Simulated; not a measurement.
Input:

```yaml
crystal:
  periodic: [false, false, false]
  atoms:
    - { symbol: B, position_ang: [0.033754, -0.037035, -0.120324] }
    - { symbol: H, position_ang: [-0.127699, 0.537122, 0.949343] }
    - { symbol: "N", position_ang: [1.296967, 0.019469, -0.750906] }
    - { symbol: H, position_ang: [1.489727, -0.436783, -1.643324] }
    - { symbol: H, position_ang: [2.088769, 0.521665, -0.356632] }
    - { symbol: O, position_ang: [-0.987019, -0.743104, -0.735651] }
    - { symbol: H, position_ang: [-1.801498, -0.708034, -0.209006] }
basis:
  gaussian: { orbitals: def2-SVP }
hamiltonian:
  xc: revpbe
  dispersion: d4
md:
  timestep: 0.5
  n_steps: 166
  ensemble: nve
  temperature: 700.0
  initial_velocities: maxwell_boltzmann
  seed: 19559
```

Run as:

```bash
$ dft run input.yaml --threads 1 --pin off --max-ram 2048MiB --backend cpu --events-out ev --progress --plain --runs-dir out
```

Hardware: 1 thread of Arm Neoverse N1, on a shared host.

Problem. Roughly how long does this run take, and how much memory?

Solution. 4.9 min, with a peak of 0.1 GiB, for 167 ionic steps.
